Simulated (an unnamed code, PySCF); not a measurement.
Dimer: H2O (SMILES O) (first 3 atoms) with H2O (SMILES O); geometry from B3LYP-D3(BJ)/def2-TZVP.
(charge 0, multiplicity 1):
```xyz
6

O     -0.092     0.246     0.605
H      0.778     0.273     0.192
H     -0.551    -0.498     0.199
O      0.270    -0.368     3.412
H      0.109    -0.092     2.495
H     -0.126     0.317     3.958
```

Counterpoise-corrected where a basis set is named; no monomer relaxation.

Cores are frozen in the correlated methods. CBS(a, b) extrapolates the correlation energy as X⁻³ and adds the Hartree–Fock energy of set b. Rows in 6-31G* carry no dispersion term and start afresh at each structure (6-31G* with six Cartesian d functions).

Run with the unnamed code with Gaussian orbitals; PySCF for 6-31G* rows, the dispersion terms. Values without a source in brackets are computed.

Question: Predict the interaction energy from B3LYP/6-31G*.

Answer: -251 meV

Question: Give the interaction energy at the level MP2/CBS(aug-cc-pVTZ, aug-cc-pVQZ) + ΔCCSD(T)/aug-cc-pVTZ.

Answer: -220 meV

Question: What interaction energy does PBE-D3(BJ)/def2-TZVPPD give?

Answer: -236 meV
